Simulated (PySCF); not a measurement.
# C2H7N (ethanamine) at 5 levels

Aim: a comparison of 5 runs (HF/3-21G, B3LYP/6-31G*, BP86/pcseg-1, CAM-B3LYP/6-31G**, MP2/6-31+G*) of C2H7N (ethanamine). The job is set up through a Python script.

The calculation is run with PySCF 2.14.0.

## Step 1: Starting point

C2H7N has 10 atoms, charge 0, and is taken as a singlet. As SMILES, `CCN`. Geometry: relaxed at PBE0-D4/def2-TZVP.

Bond lengths: C1–C2 1.521 Å, C2–N3 1.454 Å, C1–H4 1.094 Å, C1–H5 1.094 Å, C1–H6 1.094 Å, C2–H7 1.095 Å, C2–H8 1.095 Å, N3–H9 1.013 Å, N3–H10 1.013 Å. Some angles: C1–C2–N3 115.8°, C1–C2–H7 109.6°, C1–C2–H8 109.6°, N3–C2–H7 107.7°, N3–C2–H8 107.7°, C2–C1–H4 111.5°, C2–C1–H5 110.9°, C2–C1–H6 110.9°, C2–N3–H9 110.3°, C2–N3–H10 110.3°.

## Step 2: Energy and gradient at HF/3-21G (run 1)

mol.xyz

```xyz
10

C     -0.786000     0.493000    -0.521100
C      0.079100    -0.652700    -0.018000
N      1.196800    -0.274900     0.831400
H     -1.603400     0.130900    -1.151600
H     -0.194800     1.198600    -1.112400
H     -1.227000     1.045500     0.313900
H      0.480900    -1.211500    -0.869300
H     -0.539300    -1.362800     0.540400
H      0.864200     0.221000     1.650200
H      1.812700     0.361800     0.339500
```

run.py

```python
# CCN
import pyscf.grad
from pyscf import gto, scf

molecule = gto.M(
    atom='mol.xyz',
    charge=0,
    verbose=3,
    basis='3-21g',
    max_memory=1860,
    spin=0,
)

hf = scf.RHF(molecule)
hf.conv_tol = 1e-10
hf.kernel()
if not hf.converged:
    hf = hf.newton().run(hf.mo_coeff, hf.mo_occ)

etot = hf.e_tot
print(f'total energy: {etot:.8f} hartree')
grad = hf.Gradients().kernel()
dip = hf.dip_moment()
pop, q = hf.mulliken_pop()
```

The run is started by

```
$ OMP_NUM_THREADS=1 python run.py
```

Log:

```text
converged SCF energy = -133.502179123485
total energy: -133.50217912 hartree
--------------- RHF gradients ---------------
         x                y                z
0 C     0.0089715774    -0.0137926292     0.0050394410
1 C     0.0093358940     0.0288073790     0.0098381858
2 N    -0.0074180155    -0.0218840622    -0.0078521010
3 H    -0.0051131494    -0.0013873600    -0.0038589316
4 H     0.0026910419     0.0036354232    -0.0029059129
5 H    -0.0022381547     0.0028953023     0.0039164117
6 H     0.0026419525    -0.0043735824    -0.0052690168
7 H    -0.0036991071    -0.0053229618     0.0034814820
8 H    -0.0025367760     0.0057505914    -0.0012444693
9 H    -0.0026352630     0.0056718996    -0.0011450888
----------------------------------------------
Dipole moment(X, Y, Z, Debye): -0.84614,  1.37674, -0.46435
 ** Mulliken pop  **
pop of  0 C 1s            1.98834
pop of  0 C 2s            0.35369
pop of  0 C 3s            1.12375
pop of  0 C 2px           0.54383
pop of  0 C 2py           0.54051
pop of  0 C 2pz           0.54116
pop of  0 C 3px           0.50398
pop of  0 C 3py           0.47023
pop of  0 C 3pz           0.54101
pop of  1 C 1s            1.98861
pop of  1 C 2s            0.35478
pop of  1 C 3s            1.03828
pop of  1 C 2px           0.51757
pop of  1 C 2py           0.53983
pop of  1 C 2pz           0.53783
pop of  1 C 3px           0.35513
pop of  1 C 3py           0.41932
pop of  1 C 3pz           0.46301
pop of  2 N 1s            1.98773
pop of  2 N 2s            0.36601
pop of  2 N 3s            1.34663
pop of  2 N 2px           0.58364
pop of  2 N 2py           0.68155
pop of  2 N 2pz           0.54966
pop of  2 N 3px           0.71171
pop of  2 N 3py           0.89281
pop of  2 N 3pz           0.63841
pop of  3 H 1s            0.46683
pop of  3 H 2s            0.33412
pop of  4 H 1s            0.46797
pop of  4 H 2s            0.34001
pop of  5 H 1s            0.46798
pop of  5 H 2s            0.33999
pop of  6 H 1s            0.47471
pop of  6 H 2s            0.31042
pop of  7 H 1s            0.47470
pop of  7 H 2s            0.31045
pop of  8 H 1s            0.45784
pop of  8 H 2s            0.25908
pop of  9 H 1s            0.45792
pop of  9 H 2s            0.25895
 ** Mulliken atomic charges  **
charge of    0C =     -0.60649
charge of    1C =     -0.21435
charge of    2N =     -0.75817
charge of    3H =      0.19905
charge of    4H =      0.19202
charge of    5H =      0.19203
charge of    6H =      0.21487
charge of    7H =      0.21485
charge of    8H =      0.28308
charge of    9H =      0.28313
```

Wall time 3.3 s (1 thread of Intel Xeon at 2.50GHz (Skylake/Cascade Lake), shared host); peak memory 0.12 GiB.

## Step 3: Energy and gradient at B3LYP/6-31G(d) (spherical functions) (run 2)

job.py

```python
import pyscf.grad
from pyscf import gto, dft

molecule = gto.M(
    atom=[
    ('C', (-0.786000, 0.493000, -0.521100)),
    ('C', (0.079100, -0.652700, -0.018000)),
    ('N', (1.196800, -0.274900, 0.831400)),
    ('H', (-1.603400, 0.130900, -1.151600)),
    ('H', (-0.194800, 1.198600, -1.112400)),
    ('H', (-1.227000, 1.045500, 0.313900)),
    ('H', (0.480900, -1.211500, -0.869300)),
    ('H', (-0.539300, -1.362800, 0.540400)),
    ('H', (0.864200, 0.221000, 1.650200)),
    ('H', (1.812700, 0.361800, 0.339500)),
],
    basis='6-31g*',
    charge=0,
    max_memory=1860,
    verbose=4,
)

ks = dft.RKS(molecule)
ks.xc = 'b3lyp'
ks.grids.level = 5
ks.conv_tol = 1e-10
ks.kernel()
if not ks.converged:
    ks = ks.newton().run(ks.mo_coeff, ks.mo_occ)

e_final = ks.e_tot
print('E = %.10f Eh' % e_final)
grad = ks.Gradients().kernel()
dip = ks.dip_moment()
pop, q = ks.mulliken_pop()
```

The run is started by

```
$ OMP_NUM_THREADS=1 python job.py
```

Log:

```text
PySCF version 2.14.0

[... 78 lines left out ...]
converged SCF energy = -135.167890017236
[... 13 lines left out ...]
Dipole moment(X, Y, Z, Debye): -0.59916,  1.19811, -0.30482
[... 67 lines left out ...]
charge of    9H =      0.29177
```

Wall time 37 s (1 thread of Intel Xeon at 2.50GHz (Skylake/Cascade Lake), shared host); peak memory 0.57 GiB.

Run 3 isn't shown in full; the table further down has it.

## Step 4: Energy and forces at CAM-B3LYP/6-31G(d,p) (spherical functions) (run 4)

mol.xyz is that of step 2.

job.py

```python
from pyscf import gto, dft

mol = gto.M(
    atom='mol.xyz',
    max_memory=1860,
    basis='6-31g**',
    verbose=3,
    charge=0,
)

ks = dft.RKS(mol, xc='cam-b3lyp')
ks.conv_tol = 1e-10
ks.grids.level = 5
ks.kernel()
if not ks.converged:
    ks = ks.newton().run(ks.mo_coeff, ks.mo_occ)

e_final = ks.e_tot
print('E = %.10f Eh' % e_final)
grad = ks.nuc_grad_method().kernel()
dip = ks.dip_moment()
pop, q = ks.mulliken_pop()
```

The run is started by

```
$ OMP_NUM_THREADS=1 python job.py
```

Log:

```text
converged SCF energy = -135.099122661472
[... 9 lines left out ...]
Dipole moment(X, Y, Z, Debye): -0.61825,  1.18899, -0.31960
[... 88 lines left out ...]
charge of    9H =      0.22956
```

Wall time 71 s (1 thread of Intel Xeon at 2.50GHz (Skylake/Cascade Lake), shared host); peak memory 0.77 GiB.

## Step 5: Energy and forces at MP2/6-31+G(d) (spherical functions) (run 5)

input.py

```python
from pyscf import gto, mp

mol = gto.M(
    atom='''
C     -1.485325     0.931635    -0.984736
C      0.149477    -1.233424    -0.034015
N      2.261624    -0.519486     1.571118
H     -3.029987     0.247365    -2.176209
H     -0.368119     2.265026    -2.102131
H     -2.318694     1.975709     0.593185
H      0.908769    -2.289403    -1.642739
H     -1.019129    -2.575319     1.021208
H      1.633101     0.417629     3.118426
H      3.425507     0.683703     0.641562
''',
    basis='6-31+g*',
    charge=0,
    verbose=4,
    spin=0,
    unit='bohr',
    max_memory=1860,
)

myscf = mol.RHF()
myscf.conv_tol = 1e-10
myscf.kernel()
if not myscf.converged:
    myscf = myscf.newton().run(myscf.mo_coeff, myscf.mo_occ)

pt = mp.MP2(myscf, frozen=3).run()
e_tot = pt.e_tot
print(f'total energy: {e_tot:.8f} hartree')
grad = pt.nuc_grad_method().kernel()
myscf.analyze()
```

The run is started by

```
$ OMP_NUM_THREADS=1 python input.py
```

Log:

```text
PySCF version 2.14.0

[... 84 lines left out ...]
Nuclear Repulsion Energy =              83.057809635137616
[... 10 lines left out ...]
MO #5   energy= -0.991272446865656 occ= 2
[... 8 lines left out ...]
MO #14  energy= 0.0827124924728144 occ= 0
[... 8 lines left out ...]
MO #23  energy= 0.211999101842326  occ= 0
[... 8 lines left out ...]
MO #32  energy= 0.455287710127159  occ= 0
[... 8 lines left out ...]
MO #41  energy= 1.11479905019545   occ= 0
[... 8 lines left out ...]
MO #50  energy= 1.40875355295278   occ= 0
[... 8 lines left out ...]
MO #59  energy= 2.37600094161178   occ= 0
[... 8 lines left out ...]
MO #68  energy= 3.10241898640897   occ= 0
[... 81 lines left out ...]
Dipole moment(X, Y, Z, Debye): -0.82011,  1.26399, -0.45760
```

Run time: 16 s. Hardware: 1 thread of Intel Xeon at 2.50GHz (Skylake/Cascade Lake), shared host; peak memory 0.31 GiB.

## Step 6: Overview of the runs

```csv
run,level,integration grid,frozen core orbitals,energy (Eh),dipole moment (D) of the reference,HOMO energy (eV),LUMO energy (eV),wall time
1,HF/3-21G,–,–,-133.502179,1.68,-10.11,7.09,3.3 s
2,B3LYP/6-31G* (spherical functions),5,–,-135.167890,1.37,-6.17,2.28,37 s
3,BP86/pcseg-1,5,–,-135.144718,1.29,-5.28,0.72,49 s
4,CAM-B3LYP/6-31G** (spherical functions),5,–,-135.099123,1.38,-7.90,3.64,71 s
5,MP2/6-31+G* (spherical functions),–,3,-134.680736,1.57,-10.54,2.25,16 s
```

## Step 7: Outcome

| quantity | value |
| --- | --- |
| run 5: total energy | -134.68074 Eh |
| run 5: dipole moment (Hartree–Fock density) | 1.57 D |
| run 5: HOMO energy (Hartree–Fock orbitals) | -10.54 eV |
| run 5: LUMO energy (Hartree–Fock orbitals) | 2.25 eV |
| run 5: HOMO–LUMO gap (Hartree–Fock orbitals) | 12.79 eV |
| run 5: correlation energy (3 core orbitals frozen) | -429.9 mEh |
| run 5: largest force on an atom | 0.444 eV/Å |

In words: Among the runs that give it from their own density at one geometry, the dipole moment runs from 1.29 D (BP86/pcseg-1) to 1.68 D (HF/3-21G). Basis or surroundings differ between these two runs. Among the runs that give it from their own density at one geometry, the HOMO–LUMO gap runs from 6.00 eV (BP86/pcseg-1) to 17.19 eV (HF/3-21G). Totals of different functionals can't be ranked against each other. All runs together took 2.9 min, the longest 71 s.
